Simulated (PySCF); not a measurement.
**The electron affinity along the halogens**

Calculated with PySCF 2.14 from differences of total energies of unrestricted determinants, without spin-orbit coupling. Values in eV. The last column holds reference values (measured affinities from photodetachment; the arrow runs from anion to atom). Unmarked ones compare directly (S terms, centres of terms, or small fine structure); those marked * lie between the lowest fine-structure levels and include a spin-orbit shift.

| element | configurations | UHF | MP2 (valence) | CCSD(T) (valence) | LDA | PBE0 | r2SCAN | reference |
| --- | --- | --- | --- | --- | --- | --- | --- | --- |
| F (aug-cc-pVQZ, non-relativistic) | [Ne] → [He] 2s2 2p5 | 1.180 | 3.712 | 3.379 | 4.125 | 3.237 | 3.302 | 3.401 |
| Cl (aug-cc-pV(Q+d)Z, non-relativistic) | [Ar] → [Ne] 3s2 3p5 | 2.370 | 3.723 | 3.606 | 3.932 | 3.567 | 3.608 | 3.613 * |
| Br (aug-cc-pVQZ-PP with ECP10MDF, ECP) | [Kr] → [Ar] 3d10 4s2 4p5 | 2.337 | 3.493 | 3.439 | 3.712 | 3.394 | 3.452 | 3.364 * |
| I (aug-cc-pVQZ-PP with ECP28MDF, ECP) | [Xe] → [Kr] 4d10 5s2 5p5 | 2.295 | 3.290 | 3.266 | 3.507 | 3.237 | 3.258 | 3.059 * |
| At (aug-cc-pVQZ-PP with ECP60MDF, ECP) | [Rn] → [Xe] 4f14 5d10 6s2 6p5 | 2.118 | 3.062 | 3.064 | 3.343 | 3.050 | 3.054 | 2.416 * |

The highest occupied level of the anion is positive for F⁻ at LDA, r2SCAN; Cl⁻ at LDA, r2SCAN, so there the basis helps to hold the electron.

"Valence" correlates the outer s and p shells and, in groups 3 to 12 and the f block, the outer d or f shell, open or full, or the next shell where the ion has no valence electron left; the wider scheme adds the next inner shell.
